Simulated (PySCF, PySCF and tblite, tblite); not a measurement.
# C₄H₁₀O: conformers and averaged spectra

Which conformers does C₄H₁₀O (`CCCOC`) populate, and what do their averaged NMR parameters look like?

Computed with tblite 0.8.0 (tight binding) and PySCF 2.14.0 (DFT, with response routines of our own); each step states its level. Atoms count from 0 throughout.

### Step 1. The starting structure

15 atoms, charge 0, multiplicity 1; geometry from: MMFF94s geometry.

Bonds of the start (Å): C0–C1 1.50, C0–H5 1.10, C0–H6 1.10, C0–H7 1.10, C1–C2 1.52, C1–H8 1.10, C1–H9 1.11, C2–H10 1.10, C2–H11 1.10, C2–O3 1.41, C4–H12 1.10, C4–H13 1.10, C4–H14 1.09, O3–C4 1.43.

### Step 2. GFN2-xTB relaxation, conformer 1

Job settings and geometry (Å):

```
{"job": {"xc": "GFN2-xTB", "basis": "xTB", "kind": "relax"}, "charge": 0, "multiplicity": 1}
C     -2.153700     0.063300     0.095700
C     -0.752400    -0.475000     0.175400
C      0.196300     0.211500    -0.797900
O      1.482300    -0.374800    -0.808900
C      2.297700     0.044600     0.288800
H     -2.816900    -0.446700     0.810600
H     -2.577800    -0.079400    -0.908700
H     -2.177900     1.141600     0.327100
H     -0.746000    -1.561600    -0.009200
H     -0.382500    -0.359200     1.213500
H     -0.212000     0.100300    -1.818100
H      0.256700     1.287300    -0.598100
H      1.877400    -0.274800     1.249300
H      2.422100     1.133100     0.264700
H      3.282200    -0.402200     0.168200
```

Launch:

```
> OMP_NUM_THREADS=1 python ens_run.py task.json out
```

This one command runs the whole study; its stages follow in the order run.

Standard output:

```text
step      E/eV     max force
  0    -482.10109    1.054
  1    -482.13341    0.232
  2    -482.13831    0.213
  3    -482.14497    0.169
  4    -482.14799    0.138
  5    -482.15008    0.077
  6    -482.15068    0.053
  7    -482.15104    0.042
  8    -482.15132    0.047
  9    -482.15159    0.039
 10    -482.15159    0.039
 11    -482.15171    0.033
 12    -482.15192    0.029
 13    -482.15201    0.031
 14    -482.15232    0.042
 15    -482.15257    0.044
 16    -482.15280    0.039
 17    -482.15295    0.029
 18    -482.15307    0.027
 19    -482.15316    0.026
 20    -482.15324    0.021
 21    -482.15331    0.017
 22    -482.15336    0.019
 23    -482.15341    0.021
 24    -482.15346    0.020
 25    -482.15352    0.023
 26    -482.15360    0.026
 27    -482.15374    0.033
 28    -482.15396    0.041
 29    -482.15422    0.042
 30    -482.15442    0.037
 31    -482.15455    0.034
 32    -482.15467    0.035
 33    -482.15479    0.035
 34    -482.15490    0.028
 35    -482.15498    0.021
 36    -482.15505    0.020
 37    -482.15512    0.018
 38    -482.15518    0.016
 39    -482.15523    0.016
 40    -482.15528    0.016
 41    -482.15533    0.021
 42    -482.15538    0.023
 43    -482.15543    0.020
 44    -482.15549    0.016
 45    -482.15555    0.020
 46    -482.15564    0.026
 47    -482.15575    0.025
 48    -482.15586    0.022
 49    -482.15593    0.019
 50    -482.15599    0.021
 51    -482.15605    0.021
 52    -482.15610    0.018
 53    -482.15615    0.021
 54    -482.15619    0.017
 55    -482.15624    0.019
 56    -482.15631    0.024
 57    -482.15639    0.026
 58    -482.15650    0.032
 59    -482.15662    0.027
 60    -482.15673    0.021
 61    -482.15681    0.019
 62    -482.15688    0.023
 63    -482.15694    0.022
 64    -482.15699    0.017
 65    -482.15702    0.016
 66    -482.15705    0.012
 67    -482.15706    0.013
 68    -482.15708    0.012
 69    -482.15709    0.006
 70    -482.15710    0.005
 71    -482.15710    0.005
 72    -482.15711    0.005
 73    -482.15711    0.005
 74    -482.15712    0.005
 75    -482.15712    0.004
 76    -482.15712    0.005
 77    -482.15713    0.006
 78    -482.15713    0.007
 79    -482.15714    0.009
 80    -482.15716    0.010
 81    -482.15717    0.010
 82    -482.15720    0.014
 83    -482.15722    0.012
 84    -482.15723    0.007
 85    -482.15724    0.005
 86    -482.15724    0.003
```

Relaxing gained 0.056 eV and moved the atoms by 0.11 Å on average (rms).

**GFN2-xTB relaxation, conformer 2**

Job settings and geometry (Å):

```
{"job": {"xc": "GFN2-xTB", "basis": "xTB", "kind": "relax"}, "charge": 0, "multiplicity": 1}
C     -1.961500     0.335700     0.412500
C     -1.163300    -0.734000    -0.302000
C      0.270400    -0.284300    -0.606100
O      0.959200    -0.021700     0.599500
C      2.290900     0.402600     0.376000
H     -1.530900     0.604400     1.374900
H     -2.987600    -0.014600     0.595500
H     -2.027600     1.248900    -0.194000
H     -1.660000    -1.024200    -1.220500
H     -1.127400    -1.625800     0.356400
H      0.777300    -1.069800    -1.169700
H      0.235900     0.626200    -1.218500
H      2.849100    -0.362800    -0.160600
H      2.780200     0.578200     1.330500
H      2.290900     1.349200    -0.195900
```

Standard output:

```text
step      E/eV     max force
  0    -482.10603    0.951
  1    -482.13057    0.267
  2    -482.13456    0.244
  3    -482.14029    0.160
  4    -482.14255    0.140
  5    -482.14420    0.097
  6    -482.14470    0.054
  7    -482.14502    0.055
  8    -482.14526    0.042
  9    -482.14542    0.031
 10    -482.14542    0.031
 11    -482.14549    0.023
 12    -482.14567    0.037
 13    -482.14575    0.046
 14    -482.14601    0.048
 15    -482.14626    0.039
 16    -482.14663    0.049
 17    -482.14699    0.048
 18    -482.14731    0.045
 19    -482.14752    0.027
 20    -482.14766    0.028
 21    -482.14779    0.032
 22    -482.14790    0.027
 23    -482.14797    0.017
 24    -482.14801    0.017
 25    -482.14804    0.018
 26    -482.14809    0.023
 27    -482.14815    0.027
 28    -482.14824    0.033
 29    -482.14833    0.028
 30    -482.14841    0.023
 31    -482.14849    0.021
 32    -482.14856    0.022
 33    -482.14863    0.024
 34    -482.14869    0.020
 35    -482.14874    0.019
 36    -482.14879    0.018
 37    -482.14884    0.018
 38    -482.14890    0.018
 39    -482.14894    0.015
 40    -482.14899    0.013
 41    -482.14903    0.014
 42    -482.14905    0.011
 43    -482.14906    0.007
 44    -482.14907    0.007
 45    -482.14908    0.008
 46    -482.14908    0.008
 47    -482.14909    0.006
 48    -482.14909    0.007
 49    -482.14910    0.007
 50    -482.14911    0.008
 51    -482.14912    0.008
 52    -482.14912    0.008
 53    -482.14913    0.009
 54    -482.14914    0.010
 55    -482.14915    0.010
 56    -482.14916    0.008
 57    -482.14917    0.008
 58    -482.14917    0.008
 59    -482.14918    0.008
 60    -482.14918    0.008
 61    -482.14919    0.006
 62    -482.14919    0.005
 63    -482.14920    0.009
 64    -482.14920    0.011
 65    -482.14921    0.009
 66    -482.14922    0.008
 67    -482.14922    0.009
 68    -482.14923    0.010
 69    -482.14924    0.008
 70    -482.14924    0.005
 71    -482.14924    0.004
 72    -482.14925    0.005
 73    -482.14925    0.005
 74    -482.14925    0.004
 75    -482.14925    0.004
 76    -482.14925    0.004
 77    -482.14926    0.004
 78    -482.14926    0.005
 79    -482.14926    0.004
 80    -482.14926    0.003
```

Relaxing gained 0.043 eV and moved the atoms by 0.06 Å on average (rms).

GFN2-xTB relaxation, conformer 3:

Job settings and geometry (Å):

```
{"job": {"xc": "GFN2-xTB", "basis": "xTB", "kind": "relax"}, "charge": 0, "multiplicity": 1}
C      1.738100     0.692100     0.279600
C      0.848200    -0.224800    -0.561900
C     -0.100100    -1.053100     0.308500
O     -0.950400    -0.230600     1.114900
C     -2.019800     0.364000     0.415700
H      1.124300     1.436600     0.813100
H      2.431600     1.235600    -0.369200
H      2.317000     0.132200     1.018400
H      1.495200    -0.914700    -1.125300
H      0.292300     0.374600    -1.271100
H     -0.720900    -1.714500    -0.322300
H      0.464800    -1.693200     0.982300
H     -2.653700     0.901900     1.134500
H     -2.624600    -0.394700    -0.092300
H     -1.646400     1.096500    -0.319400
```

Standard output:

```text
step      E/eV     max force
  0    -482.10505    0.756
  1    -482.12531    0.300
  2    -482.13153    0.275
  3    -482.13849    0.174
  4    -482.14184    0.132
  5    -482.14438    0.094
  6    -482.14557    0.076
  7    -482.14631    0.052
  8    -482.14668    0.045
  9    -482.14692    0.044
 10    -482.14714    0.039
 11    -482.14714    0.039
 12    -482.14727    0.034
 13    -482.14750    0.027
 14    -482.14761    0.036
 15    -482.14786    0.046
 16    -482.14807    0.041
 17    -482.14833    0.040
 18    -482.14852    0.035
 19    -482.14866    0.034
 20    -482.14876    0.032
 21    -482.14887    0.031
 22    -482.14899    0.027
 23    -482.14908    0.019
 24    -482.14913    0.018
 25    -482.14918    0.018
 26    -482.14924    0.023
 27    -482.14933    0.031
 28    -482.14945    0.029
 29    -482.14961    0.031
 30    -482.14979    0.040
 31    -482.15001    0.041
 32    -482.15021    0.033
 33    -482.15034    0.031
 34    -482.15042    0.031
 35    -482.15050    0.027
 36    -482.15059    0.026
 37    -482.15070    0.028
 38    -482.15080    0.022
 39    -482.15087    0.022
 40    -482.15093    0.019
 41    -482.15098    0.018
 42    -482.15103    0.014
 43    -482.15106    0.014
 44    -482.15109    0.013
 45    -482.15112    0.011
 46    -482.15114    0.013
 47    -482.15116    0.014
 48    -482.15118    0.012
 49    -482.15121    0.012
 50    -482.15125    0.012
 51    -482.15128    0.012
 52    -482.15129    0.008
 53    -482.15130    0.008
 54    -482.15131    0.008
 55    -482.15132    0.007
 56    -482.15133    0.007
 57    -482.15133    0.006
 58    -482.15134    0.007
 59    -482.15134    0.008
 60    -482.15135    0.008
 61    -482.15136    0.008
 62    -482.15136    0.006
 63    -482.15137    0.008
 64    -482.15138    0.007
 65    -482.15138    0.005
 66    -482.15139    0.005
 67    -482.15139    0.005
 68    -482.15139    0.006
 69    -482.15140    0.004
```

The energy fell by 0.046 eV, and the atoms moved 0.07 Å (root mean square).

### Step 3. GFN2-xTB relaxation, conformer 4

Job settings and geometry (Å):

```
{"job": {"xc": "GFN2-xTB", "basis": "xTB", "kind": "relax"}, "charge": 0, "multiplicity": 1}
C     -2.262800    -0.379300    -0.241900
C     -1.078600     0.111600     0.547000
C      0.235100    -0.047100    -0.220100
O      1.295000     0.438300     0.584000
C      2.547200     0.320600    -0.062800
H     -2.386500     0.194200    -1.170900
H     -3.188800    -0.253600     0.338800
H     -2.162700    -1.430400    -0.495400
H     -0.999000    -0.454000     1.499500
H     -1.218000     1.156400     0.842900
H      0.394100    -1.098200    -0.477400
H      0.179500     0.540100    -1.146600
H      3.321000     0.699900     0.609700
H      2.556200     0.924200    -0.986200
H      2.763700    -0.714700    -0.305300
```

Standard output:

```text
step      E/eV     max force
  0    -482.12058    0.992
  1    -482.14600    0.190
  2    -482.14802    0.173
  3    -482.15109    0.109
  4    -482.15217    0.088
  5    -482.15285    0.047
  6    -482.15311    0.052
  7    -482.15337    0.047
  8    -482.15357    0.037
  9    -482.15357    0.037
 10    -482.15365    0.022
 11    -482.15373    0.019
 12    -482.15378    0.027
 13    -482.15390    0.035
 14    -482.15399    0.025
 15    -482.15404    0.017
 16    -482.15407    0.015
 17    -482.15410    0.015
 18    -482.15413    0.012
 19    -482.15414    0.007
 20    -482.15414    0.006
 21    -482.15415    0.007
 22    -482.15415    0.006
 23    -482.15416    0.007
 24    -482.15416    0.008
 25    -482.15417    0.008
 26    -482.15418    0.008
 27    -482.15418    0.007
 28    -482.15419    0.008
 29    -482.15420    0.007
 30    -482.15421    0.006
 31    -482.15421    0.004
 32    -482.15421    0.004
```

Gain 0.034 eV; displacement 0.02 Å root mean square.

### Step 4. Shieldings, conformer 1: wB97X-D/pcSseg-1 in chloroform

Job settings and geometry (Å):

```
{"job": {"xc": "wB97X-D", "basis": "pcSseg-1", "solvent": "chloroform", "kind": "nmr", "pop": true}, "charge": 0, "multiplicity": 1}
C     -2.166561     0.064996     0.076532
C     -0.737201    -0.439035     0.225438
C      0.190274     0.223870    -0.797480
O      1.493439    -0.312269    -0.833280
C      2.291068     0.007862     0.277969
H     -2.812329    -0.400998     0.816661
H     -2.553607    -0.166999    -0.912995
H     -2.207366     1.143318     0.215373
H     -0.704201    -1.519809     0.074939
H     -0.382839    -0.227275     1.236292
H     -0.204487     0.063136    -1.804599
H      0.234531     1.308172    -0.607959
H      1.951019    -0.495744     1.189787
H      2.306227     1.090710     0.455598
H      3.297619    -0.331945     0.040136
```

Standard output:

```text
coarse grid: 11632 points
cycle   1  E = -233.4518000682  dE =  5.078e-01  |g| = 5.577e-01  |ddm| = 3.076e+00
cycle   2  E = -233.4480712087  dE =  3.729e-03  |g| = 6.137e-01  |ddm| = 7.213e-01
cycle   3  E = -233.5095216394  dE = -6.145e-02  |g| = 4.238e-02  |ddm| = 3.829e-01
cycle   4  E = -233.5098455341  dE = -3.239e-04  |g| = 1.733e-02  |ddm| = 3.534e-02
cycle   5  E = -233.5099162534  dE = -7.072e-05  |g| = 3.507e-03  |ddm| = 1.528e-02
cycle   6  E = -233.5099194658  dE = -3.212e-06  |g| = 3.408e-04  |ddm| = 3.235e-03
final grid: 109760 points
cycle   7  E = -233.5535757778  dE = -1.602e-04  |g| = 4.662e-03  |ddm| = 3.600e-02
cycle   8  E = -233.5535783591  dE = -2.581e-06  |g| = 4.346e-03  |ddm| = 7.844e-03
cycle   9  E = -233.5535817606  dE = -3.402e-06  |g| = 6.577e-04  |ddm| = 2.706e-03
cycle  10  E = -233.5535818460  dE = -8.540e-08  |g| = 3.321e-04  |ddm| = 9.673e-04
cycle  11  E = -233.5535818718  dE = -2.581e-08  |g| = 3.684e-05  |ddm| = 3.712e-04
cycle  12  E = -233.5535818725  dE = -6.625e-10  |g| = 1.219e-05  |ddm| = 1.057e-04
converged SCF energy = -233.5535818725

GIAO shielding tensors (ppm)
atom      isotropic    diamagn.    paramagn.     s11        s22        s33       span
  0 C      175.922     246.649     -70.727    168.281    171.168    188.316     20.036
  1 C      163.303     250.107     -86.804    145.485    169.623    174.801     29.316
  2 C      109.217     246.448    -137.231     74.584     91.920    161.149     86.565
  3 O      318.096     396.404     -78.308    275.010    318.543    360.734     85.724
  4 C      127.715     245.316    -117.601     92.057    108.942    182.147     90.090
  5 H       30.610      28.535       2.076     26.090     27.931     37.810     11.720
  6 H       31.031      29.542       1.489     26.690     29.020     37.384     10.695
  7 H       31.147      30.044       1.103     26.692     29.284     37.464     10.771
  8 H       30.581      32.093      -1.512     26.055     29.931     35.756      9.701
  9 H       29.879      33.045      -3.166     24.790     30.577     34.271      9.481
 10 H       27.992      31.272      -3.281     22.972     29.071     31.932      8.960
 11 H       28.527      32.275      -3.748     23.984     29.874     31.723      7.738
 12 H       28.109      30.653      -2.545     23.890     26.789     33.647      9.757
 13 H       28.763      29.805      -1.043     25.474     26.307     34.507      9.032
 14 H       27.987      28.304      -0.317     24.064     25.676     34.221     10.158
```

It took 12 s on 1 thread of Arm Neoverse V2, shared host; peak memory 0.77 GiB.

In short: HOMO -9.14 eV, LUMO 3.54 eV; dipole 1.71 D.

### Step 5. Single-point energy, conformer 1: PBE0/def2-TZVP in chloroform

Changed since step 4:

```diff
@@ -1,2 +1,2 @@
-{"job": {"xc": "wB97X-D", "basis": "pcSseg-1", "solvent": "chloroform", "kind": "nmr", "pop": true}, "charge": 0, "multiplicity": 1}
+{"job": {"xc": "PBE0", "basis": "def2-TZVP", "solvent": "chloroform", "kind": "sp"}, "charge": 0, "multiplicity": 1}
 C     -2.166561     0.064996     0.076532
```

Standard output:

```text
coarse grid: 11632 points
cycle   1  E = -233.4093073274  dE =  3.322e-01  |g| = 5.671e-01  |ddm| = 2.510e+00
cycle   2  E = -233.3584749745  dE =  5.083e-02  |g| = 7.873e-01  |ddm| = 1.426e+00
cycle   3  E = -233.4730751366  dE = -1.146e-01  |g| = 8.396e-02  |ddm| = 1.004e+00
cycle   4  E = -233.4741833274  dE = -1.108e-03  |g| = 3.441e-02  |ddm| = 6.647e-02
cycle   5  E = -233.4744489789  dE = -2.657e-04  |g| = 4.550e-03  |ddm| = 2.474e-02
cycle   6  E = -233.4744531400  dE = -4.161e-06  |g| = 1.035e-03  |ddm| = 3.617e-03
final grid: 109760 points
cycle   7  E = -233.4650510605  dE = -7.075e-05  |g| = 1.088e-02  |ddm| = 6.212e-02
cycle   8  E = -233.4650324119  dE =  1.865e-05  |g| = 1.484e-02  |ddm| = 1.513e-02
cycle   9  E = -233.4650744286  dE = -4.202e-05  |g| = 1.506e-03  |ddm| = 9.274e-03
cycle  10  E = -233.4650748628  dE = -4.342e-07  |g| = 2.330e-04  |ddm| = 1.647e-03
cycle  11  E = -233.4650748747  dE = -1.192e-08  |g| = 4.857e-05  |ddm| = 2.510e-04
cycle  12  E = -233.4650748752  dE = -4.881e-10  |g| = 1.801e-05  |ddm| = 4.378e-05
converged SCF energy = -233.4650748752
```

It took 8.7 s on 1 thread of Arm Neoverse V2, shared host; peak memory 0.78 GiB.

Key values: HOMO -7.25 eV, LUMO 1.44 eV; dipole 1.57 D.

### Step 6. Shieldings, conformer 2: wB97X-D/pcSseg-1 in chloroform

Job settings and geometry (Å):

```
{"job": {"xc": "wB97X-D", "basis": "pcSseg-1", "solvent": "chloroform", "kind": "nmr", "pop": false}, "charge": 0, "multiplicity": 1}
C     -1.965877     0.352473     0.401611
C     -1.158614    -0.743060    -0.282880
C      0.255662    -0.278059    -0.612689
O      0.960211    -0.060384     0.589355
C      2.270653     0.389307     0.385067
H     -1.451100     0.676252     1.301742
H     -2.952447    -0.014554     0.673781
H     -2.085100     1.209477    -0.258100
H     -1.648353    -1.051287    -1.208513
H     -1.087723    -1.609532     0.375870
H      0.775103    -1.041338    -1.215628
H      0.222697     0.652766    -1.202320
H      2.858986    -0.339796    -0.187789
H      2.715171     0.518307     1.369929
H      2.286318     1.347418    -0.151349
```

Standard output:

```text
coarse grid: 11632 points
cycle   1  E = -233.4521752103  dE =  5.169e-01  |g| = 5.627e-01  |ddm| = 3.068e+00
cycle   2  E = -233.4464474339  dE =  5.728e-03  |g| = 6.276e-01  |ddm| = 7.244e-01
cycle   3  E = -233.5114871306  dE = -6.504e-02  |g| = 4.013e-02  |ddm| = 3.826e-01
cycle   4  E = -233.5117756596  dE = -2.885e-04  |g| = 1.636e-02  |ddm| = 3.355e-02
cycle   5  E = -233.5118368524  dE = -6.119e-05  |g| = 3.551e-03  |ddm| = 1.424e-02
cycle   6  E = -233.5118401030  dE = -3.251e-06  |g| = 3.435e-04  |ddm| = 3.058e-03
final grid: 109760 points
cycle   7  E = -233.5556493820  dE = -1.572e-04  |g| = 4.075e-03  |ddm| = 3.492e-02
cycle   8  E = -233.5556521496  dE = -2.768e-06  |g| = 3.254e-03  |ddm| = 6.655e-03
cycle   9  E = -233.5556540660  dE = -1.916e-06  |g| = 6.684e-04  |ddm| = 2.152e-03
cycle  10  E = -233.5556541465  dE = -8.054e-08  |g| = 3.266e-04  |ddm| = 8.418e-04
cycle  11  E = -233.5556541693  dE = -2.283e-08  |g| = 3.540e-05  |ddm| = 3.209e-04
cycle  12  E = -233.5556541699  dE = -5.424e-10  |g| = 1.088e-05  |ddm| = 9.068e-05
converged SCF energy = -233.5556541699

GIAO shielding tensors (ppm)
atom      isotropic    diamagn.    paramagn.     s11        s22        s33       span
  0 C      173.388     247.477     -74.089    158.340    174.968    186.855     28.515
  1 C      159.585     247.484     -87.899    150.636    157.372    170.748     20.112
  2 C      109.569     247.252    -137.683     80.672     96.299    151.736     71.064
  3 O      318.624     399.971     -81.347    289.140    316.392    350.338     61.198
  4 C      125.563     243.288    -117.725     94.920     98.199    183.570     88.650
  5 H       30.458      31.157      -0.698     25.434     30.519     35.422      9.987
  6 H       30.784      28.550       2.235     26.240     28.097     38.017     11.777
  7 H       31.095      30.313       0.782     27.228     28.770     37.289     10.061
  8 H       30.394      30.294       0.101     25.612     28.806     36.765     11.153
  9 H       30.212      31.198      -0.987     26.220     28.859     35.555      9.335
 10 H       28.174      31.616      -3.442     24.294     27.920     32.307      8.013
 11 H       28.633      32.580      -3.947     25.152     28.272     32.475      7.324
 12 H       28.371      28.785      -0.414     24.627     25.990     34.496      9.869
 13 H       27.878      28.549      -0.671     23.872     25.407     34.355     10.483
 14 H       28.419      29.362      -0.943     24.566     26.249     34.441      9.875
```

Run time: 11 s. Hardware: 1 thread of Arm Neoverse V2, shared host; peak memory 0.75 GiB.

Key values: HOMO -9.23 eV, LUMO 3.55 eV; dipole 1.55 D.

### Step 7. Single-point energy, conformer 2: PBE0/def2-TZVP in chloroform

Changed since step 6:

```diff
@@ -1,2 +1,2 @@
-{"job": {"xc": "wB97X-D", "basis": "pcSseg-1", "solvent": "chloroform", "kind": "nmr", "pop": false}, "charge": 0, "multiplicity": 1}
+{"job": {"xc": "PBE0", "basis": "def2-TZVP", "solvent": "chloroform", "kind": "sp"}, "charge": 0, "multiplicity": 1}
 C     -1.965877     0.352473     0.401611
```

Standard output:

```text
coarse grid: 11632 points
cycle   1  E = -233.4088155508  dE =  3.424e-01  |g| = 5.758e-01  |ddm| = 2.492e+00
cycle   2  E = -233.3453073452  dE =  6.351e-02  |g| = 8.295e-01  |ddm| = 1.242e+00
cycle   3  E = -233.4751845775  dE = -1.299e-01  |g| = 8.111e-02  |ddm| = 8.399e-01
cycle   4  E = -233.4762047965  dE = -1.020e-03  |g| = 3.403e-02  |ddm| = 6.192e-02
cycle   5  E = -233.4764612119  dE = -2.564e-04  |g| = 4.641e-03  |ddm| = 2.344e-02
cycle   6  E = -233.4764656155  dE = -4.404e-06  |g| = 1.115e-03  |ddm| = 3.464e-03
final grid: 109760 points
cycle   7  E = -233.4668584243  dE = -6.247e-05  |g| = 1.102e-02  |ddm| = 4.854e-02
cycle   8  E = -233.4668409987  dE =  1.743e-05  |g| = 1.483e-02  |ddm| = 1.384e-02
cycle   9  E = -233.4668818223  dE = -4.082e-05  |g| = 1.474e-03  |ddm| = 8.651e-03
cycle  10  E = -233.4668822514  dE = -4.291e-07  |g| = 1.935e-04  |ddm| = 1.345e-03
cycle  11  E = -233.4668822597  dE = -8.317e-09  |g| = 5.458e-05  |ddm| = 1.869e-04
cycle  12  E = -233.4668822603  dE = -6.420e-10  |g| = 1.674e-05  |ddm| = 4.409e-05
converged SCF energy = -233.4668822603
```

Wall time 8.5 s (1 thread of Arm Neoverse V2, shared host); peak memory 0.78 GiB.

This run: HOMO -7.33 eV, LUMO 1.43 eV; dipole 1.36 D.

(Continued in part 2 of 3.)
